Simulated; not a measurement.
A made-up structure of C₂HClF, doublet:

C1  (0.797, 0.130, 0.508)
C2  (-0.265, -0.140, -0.191)
F3  (0.751, -0.568, 1.662)
Cl4  (-0.650, -1.696, -0.784)
H5  (1.301, 0.942, 0.999)
(Å)

It is relaxed with PBE-D4/def2-SVP and then PBE0-D4/def2-TZVP. Atoms count as bonded within 1.22 times the sum of their covalent radii (H–H: 0.88 Å). The end point is not checked to be a true minimum.

(1) Does its bonding change? (Judge from chemistry; the calculation decides.)

Answers

(1) The calculation gives: No: no bond forms or breaks.

Where it ends: The first stage lowers the energy by 1.49 eV in 8 steps. It ends as C₂HClF ([F][CH][C][Cl]):
C1  (0.698, 0.110, 0.727)
C2  (-0.009, -0.241, -0.318)
F3  (0.918, -0.708, 1.768)
Cl4  (-0.832, -1.576, -0.820)
H5  (1.160, 1.083, 0.836)
(Å)

Labels in which every atom is bracketed show which atoms are joined, not bond orders.

For scale, one of the runs: PBE0-D4/def2-TZVP relaxation, 136 basis functions, launched by `dft run in.yaml --threads 2 --pin off --events-out ev --progress --plain --max-ram 4352MiB`. The run took about 23 s on 2 CPU threads of an Arm Neoverse V2 (shared host).
